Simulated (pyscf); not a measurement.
## Multi-bond step: HO–SiH₂–F + alane (AlH₃) -> H₂Al–O–SiH₃ + hydrogen fluoride (HF)

Gas phase, singlet surface, charge 0. Bonds broken: Si1–F9, O2–H10, Al3–H6. Bonds formed: Si1–H6, O2–Al3, F9–H10. Single points on ωB97X-D3(BJ)/def2-SVP structures (PySCF, gas phase). Correlated levels are frozen-core, on RHF or UHF. ΔMP2 is the change of the MP2 total energy from the triple- to the quadruple-zeta basis.

Transition state (Å):

```xyz
10

Si     0.2024    -0.1789    -0.1558
O     -1.1238     0.8763    -0.4236
Al    -0.3818     2.3440     0.3484
H      1.1968    -0.3964    -1.2237
H      0.2067    -1.0760     1.0155
H      0.9610     1.0793     0.5634
H     -0.8971     2.6558     1.8082
H      0.2053     3.4022    -0.6663
F     -1.2028    -1.2046    -1.0871
H     -1.5904    -0.1493    -0.9405
```

One imaginary mode, 861i cm⁻¹; descent along it reached the two sides named, in the forms told below.

| bond | change | reactant side (Å) | saddle | product side |
|---|---|---|---|---|
| Si1–F9 | breaks | 1.647 | 1.973 | 3.8 |
| O2–H10 | breaks | 0.965 | 1.240 | 1.499 |
| Al3–H6 | breaks | 1.659 | 1.857 | 3.8 |
| Si1–H6 | forms | 1.944 | 1.636 | 1.491 |
| O2–Al3 | forms | 1.912 | 1.817 | 1.788 |
| F9–H10 | forms | 2.469 | 1.134 | 0.991 |

Electronic energies relative to the separated reactants (kJ/mol):

| level | barrier | reaction energy | reverse barrier |
|---|---|---|---|
| ωB97X-D3(BJ)/def2-TZVP | 19.3 | -11.7 | 30.9 |
| PBE/def2-TZVP | 14.7 | -4.9 | 19.6 |
| r²SCAN/def2-TZVP | 15.9 | -7.1 | 23.0 |
| B3LYP-D3(BJ)/def2-TZVP | 36.8 | -10.2 | 47.0 |
| PBE0-D3(BJ)/def2-TZVP | 17.9 | -9.7 | 27.6 |
| M06-2X/def2-TZVP | 27.8 | -13.4 | 41.2 |
| ωB97M-D3(BJ)/def2-TZVP | 34.6 | -6.5 | 41.1 |
| HF/def2-TZVP | 120.8 | -5.0 | 125.8 |
| MP2/def2-QZVPP | 31.5 | -17.4 | 48.9 |
| CCSD/def2-TZVPP | 50.7 | -13.6 | 64.3 |
| CCSD(T)/def2-TZVPP | 37.8 | -14.3 | 52.0 |
| CCSD(T)/def2-TZVPP + ΔMP2(QZVPP) | 37.8 | -14.5 | 52.2 |

With CCSD(T)/def2-TZVPP + ΔMP2(QZVPP) energies and thermal terms (ideal gas, 1 atm, RRHO with modes under 100 cm⁻¹ raised to 100, one conformer, R ln 2 for chiral ones without a mode under 150 cm⁻¹), in kJ/mol:

| T (K) | ΔH‡ | ΔG‡ | ΔH | ΔG |
|---|---|---|---|---|
| 298 | 36.5 | 87.1 | -12.0 | -12.8 |
| 600 | 35.9 | 138.9 | -10.1 | -14.4 |
| 900 | 37.7 | 190.1 | -8.9 | -16.8 |
| 1200 | 40.4 | 240.5 | -7.7 | -19.6 |

On the reactant side the descent ends in an adduct with a Al–Si, Al–O contact, 98.8 kJ/mol under the separated species and 118.0 kJ/mol under the saddle at ωB97X-D3(BJ)/def2-TZVP. On the product side the descent ends in an adduct with a Al–F contact (not fully relaxed), 57.2 kJ/mol under the separated species and 88.1 kJ/mol under the saddle at ωB97X-D3(BJ)/def2-TZVP. What is counted as formed (Al–O) is already present as a longer contact in the reactant adduct; forming that adduct is a step of its own. This saddle turned up in a search for another step; its sides and bond changes are read from the two ends of the descent. One saddle was located; it need not be the lowest between these sides. The CCSD(T) − MP2 part came from the unnamed code, without density fitting, on the same reference.
